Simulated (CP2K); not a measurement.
# GFN1-xTB run of C2HF3 (SMILES FC=C(F)F)

What is the vertical singlet–triplet gap of C2HF3 at GFN1-xTB? 

The results are computed with CP2K 2026.2.

2 further runs of the same task are left out: 1 that didn't finish, 1 set aside as unsound or not needed.

### 1 Starting point

C2HF3: 6 atoms, total charge 0, spin state singlet. SMILES: `FC=C(F)F`. Geometry: relaxed at PBE0-D4/def2-TZVP.

Bond lengths: F1–C2 1.332 Å, C2–C3 1.320 Å, C3–F4 1.308 Å, C3–F5 1.312 Å, C2–H6 1.080 Å. Angles: F1–C2–C3 120.8°, C2–C3–F4 125.2°, C2–C3–F5 122.9°, F4–C3–F5 111.9°, F1–C2–H6 116.4°, C3–C2–H6 122.8°.

### 2 The energy at GFN1-xTB

The input, job.inp:

```
&GLOBAL
  PROJECT job
  RUN_TYPE ENERGY
  PRINT_LEVEL MEDIUM
&END
&FORCE_EVAL
  METHOD QS
  &DFT
    &QS
      METHOD XTB
      EPS_DEFAULT 1.0E-10
      &XTB
        GFN_TYPE 1
        CHECK_ATOMIC_CHARGES F
      &END
    &END
    # cluster boundary conditions
    &POISSON
      PERIODIC NONE
      POISSON_SOLVER ANALYTIC
    &END
    # SCF settings
    &SCF
      SCF_GUESS ATOMIC
      EPS_SCF 1.0E-07
      MAX_SCF 150
      ADDED_MOS 4
      &DIAGONALIZATION
        ALGORITHM STANDARD
      &END
      &MIXING
        METHOD DIRECT_P_MIXING
        ALPHA 0.4
      &END
    &END
    &PRINT
      &MOMENTS
        PERIODIC F
        REFERENCE COM
        MAX_MOMENT 1
      &END
      &MO ON
        ENERGIES T
        OCCUPATION_NUMBERS T
        NDIGITS 6
        &EACH
          QS_SCF 0
        &END
        ADD_LAST NUMERIC
      &END
      &HIRSHFELD OFF
      &END
    &END
  &END
  # structure
  &SUBSYS
    &CELL
      ABC 9.8 10.5 10.6
      PERIODIC NONE
    &END
    &COORD
      F     -0.886000    -0.775600     1.311900
      C     -0.353300     0.181600     0.553600
      C      0.342700    -0.121300    -0.526600
      F      0.577800    -1.334100    -0.955300
      F      0.885500     0.787000    -1.303100
      H     -0.524600     1.198400     0.873400
    &END
    &TOPOLOGY
      &CENTER_COORDINATES
      &END
    &END
  &END
&END
```

Launch:

```console
$ OMP_NUM_THREADS=1 cp2k.psmp -i job.inp -o job.out
```

Output, shortened:

```text
CP2K| version string:                                       CP2K version 2026.2
[...]
 GLOBAL| Method name                                                        CP2K
[...]
 GLOBAL| Run type                                                         ENERGY
[...]
                             - Atoms:                                          6
[...]
                             - Spherical basis functions:                     22
[...]
 Number of electrons:                                                         30
[...]
     1 P_Mix/Diag. 0.40E+00    0.0     0.74551551       -19.9966454566 -2.00E+01
[...]
    13 DIIS/Diag.  0.54E-08    0.0     6.7738E-09       -20.1485096650 -7.82E-14
  *** SCF run converged in    13 steps ***
[...]
 TB_DIPOLE| Moment [Debye]         -0.26046675       1.59445816       0.48926820
 TB_DIPOLE| Derivative [a.u.]       0.00000000       0.00000000       0.00000000
[...]
 ENERGY| Total FORCE_EVAL ( QS ) energy [hartree]            -20.148509665005712
[...]
```

Run time: 0.95 s. Hardware: 1 thread of Intel Xeon Platinum 8488C (Sapphire Rapids), shared host; peak memory 0.2 GiB.

### 3 The triplet at the same level

The input, molecule.inp:

```
&GLOBAL
  PROJECT molecule
  RUN_TYPE ENERGY
  PRINT_LEVEL MEDIUM
&END GLOBAL

&FORCE_EVAL
  METHOD Quickstep
  &DFT
    MULTIPLICITY 3
    UKS T
    &QS
      METHOD XTB
      EPS_DEFAULT 1.0E-10
      &XTB
        GFN_TYPE 1
        CHECK_ATOMIC_CHARGES F
      &END XTB
    &END QS
    &POISSON
      PERIODIC NONE
      POISSON_SOLVER ANALYTIC
    &END POISSON
    &SCF
      SCF_GUESS ATOMIC
      EPS_SCF 1.0E-07
      MAX_SCF 150
      ADDED_MOS 4
      &DIAGONALIZATION
        ALGORITHM STANDARD
      &END DIAGONALIZATION
      &MIXING
        METHOD DIRECT_P_MIXING
        ALPHA 0.4
      &END MIXING
    &END SCF
    &PRINT
      &MOMENTS
        PERIODIC F
        REFERENCE COM
        MAX_MOMENT 1
      &END MOMENTS
      &MO ON
        ENERGIES T
        OCCUPATION_NUMBERS T
        NDIGITS 6
        &EACH
          QS_SCF 0
        &END EACH
        ADD_LAST NUMERIC
      &END MO
      &HIRSHFELD OFF
      &END HIRSHFELD
    &END PRINT
  &END DFT
  &SUBSYS
    &CELL
      ABC 9.8 10.5 10.6
      PERIODIC NONE
    &END CELL
    &COORD
      F     -0.886000    -0.775600     1.311900
      C     -0.353300     0.181600     0.553600
      C      0.342700    -0.121300    -0.526600
      F      0.577800    -1.334100    -0.955300
      F      0.885500     0.787000    -1.303100
      H     -0.524600     1.198400     0.873400
    &END COORD
    &TOPOLOGY
      &CENTER_COORDINATES
      &END CENTER_COORDINATES
    &END TOPOLOGY
  &END SUBSYS
&END FORCE_EVAL
```

Launch:

```console
$ OMP_NUM_THREADS=1 cp2k.psmp -i molecule.inp -o molecule.out
```

Output, shortened:

```text
CP2K| version string:                                       CP2K version 2026.2
[...]
 GLOBAL| Method name                                                        CP2K
[...]
 GLOBAL| Run type                                                         ENERGY
[...]
                             - Atoms:                                          6
[...]
                             - Spherical basis functions:                     22
[...]
 Number of electrons:                                                         16
[...]
     1 P_Mix/Diag. 0.40E+00    0.0     0.38877895       -19.8216876967 -1.98E+01
[...]
    11 DIIS/Diag.  0.89E-07    0.0     0.00000010       -19.9510789227 -4.24E-11
  *** SCF run converged in    11 steps ***
[...]
 TB_DIPOLE| Moment [Debye]         -0.43759420       1.41297466       0.74929978
 TB_DIPOLE| Derivative [a.u.]       0.00000000       0.00000000       0.00000000
[...]
 ENERGY| Total FORCE_EVAL ( QS ) energy [hartree]            -19.951078922719123
[...]
```

Run time: 0.97 s. Hardware: 1 thread of Intel Xeon Platinum 8488C (Sapphire Rapids), shared host; peak memory 0.19 GiB.

### 4 What came out

At GFN1-xTB:

```
                                          quantity         value
                             singlet: total energy  -20.14851 Eh
singlet: dipole moment (from atomic charges alone)        1.69 D
                              singlet: HOMO energy     -12.51 eV
                              singlet: LUMO energy      -7.21 eV
                            singlet: HOMO–LUMO gap       5.30 eV
                        singlet: dispersion energy  -2.91 kJ/mol
                             triplet: total energy  -19.95108 Eh
triplet: dipole moment (from atomic charges alone)        1.66 D
       triplet: HOMO energy (highest over α and β)      -6.93 eV
                        triplet: dispersion energy  -2.91 kJ/mol
  vertical energy of the triplet above the singlet      5.372 eV
```

In words: The method runs without spin polarisation, so open shells lack the exchange term that lowers high spin: such gaps come out too high and can have the wrong sign. At this shape the triplet lies 5.37 eV (124 kcal/mol) above the singlet. The dipole (singlet) comes from point charges on the atoms alone, without atomic dipoles, so it is partial. The dipole (triplet) comes from point charges on the atoms alone, without atomic dipoles, so it is partial.
